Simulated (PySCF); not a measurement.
## Structure from NMR data

Molecular formula: C₄H₈O₂. Simulated spectra:

¹H NMR (500 MHz, computed): δ 3.71 (s, 8H).

¹³C{¹H} NMR (computed): δ 71.2 (CH2, 4C).

[PySCF: PBE0/pcSseg-1 with gauge-including orbitals; structure optimised with GFN2-xTB; no relativistic terms; one averaged value for each set of equivalent atoms; one computed conformer; isolated molecule]

References, each an isolated molecule treated in the same way: ¹H and ¹³C against TMS.

Question: Choose the structure that fits.
A. CC(C)C(=O)O
B. CCOCC=O
C. CCC(=O)OC
D. COCC(C)=O
E. C1COCCO1
F. CC(C)OC=O

Answer: E. 

Rings plus π bonds: 1 (1 ring in the answer). 1 carbon signal for 4 carbons: some carbons are equivalent by symmetry or fast rotation. Carbon types of the structure: 4 × CH2, which accounts for all hydrogens. δC 71.2: sp3 CH2 bonded to O; deshielded by the electronegative neighbour. δH 3.71: hydrogen on an sp3 CH2 bonded to O; its carbon carries O, an electronegative neighbour.

The others: CCOCC=O would give 4 carbon signals, not 1; CC(C)OC=O would give 3 carbon signals, not 1; CC(C)C(=O)O would give 3 carbon signals, not 1; COCC(C)=O would give 4 carbon signals, not 1; CCC(=O)OC would give 4 carbon signals, not 1.

Shifts are as computed. Against solution values, carbons near 30 ppm lie about +3 ppm off and those near 130 ppm about +5 ppm. Of 1211 compounds with measured shifts, 218 miss one by over three times the rms of a fit or turn the order of signals round; such compounds aren't used in these exercises.

Timing: 6 timed runs behind this (PBE0/pcSseg-1 NMR shielding; inputs of 14 atoms) needed 12 to 29 s of wall time each (median 16 s), on one thread of Intel Xeon Platinum 8488C or Intel Xeon at 2.7 GHz (where recorded). Some hosts were shared with other jobs, which can slow a run.
